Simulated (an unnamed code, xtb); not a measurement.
**Loss of H2O: C3H6O → C3H4 + H2O**

Species: C3H6O `CC(C)=O`, singlet; C3H4 (propyne) `C#CC`, singlet; H2O (water) `O`, singlet. 

Shapes, held fixed at every level: PBE0-D4/def2-TZVP. Programs: unnamed code, xtb 6.7.1. The zero-point and thermal change to 298 K, harmonic and unscaled (PBE0-D4/def2-TZVP), is -10.7 kJ/mol.

Task: Estimate the reaction enthalpy at 298 K.

Result: From tabulated heats of formation (Active Thermochemical Tables), ΔH(298 K) = +160.1 kJ/mol. Nearest: CCSD(T)/CBS estimate (-1.5); farthest: GFN1-xTB (+40.1). 3 of 8 levels lie within 10 kJ/mol. The CBS estimate extrapolates MP2 from def2-TZVPP and def2-QZVPP and adds CCSD(T) − MP2 in the triple-zeta set, cores frozen. Core time is wall time times threads, on shared x86 and Arm servers, and rough.

```csv
level,kind,ΔH (kJ/mol),computed − measured,core time (all species)
GFN1-xTB,semi-empirical,+200.2,+40.1,–
HF/def2-SVP,Hartree–Fock,+190.3,+30.2,–
PBE-D4/def2-TZVPP,GGA,+188.6,+28.6,8.7 s
PBE0-D4/def2-TZVPP,global hybrid,+193.1,+33.0,9.3 s
wB97X-V/def2-TZVPP,range-separated hybrid,+193.3,+33.2,27 s
B2PLYP/def2-TZVPP,double hybrid,+164.1,+4.0,17 s
MP2/def2-TZVPP,perturbation theory,+157.7,-2.4,–
CCSD(T)/CBS estimate,coupled cluster or CI,+158.6,-1.5,5.4 min
```

Run times: on 1 to 4 threads of various AMD EPYC, Arm Neoverse and Intel Xeon processors (where recorded). Some hosts were shared with other jobs. The unnamed code was a development build.
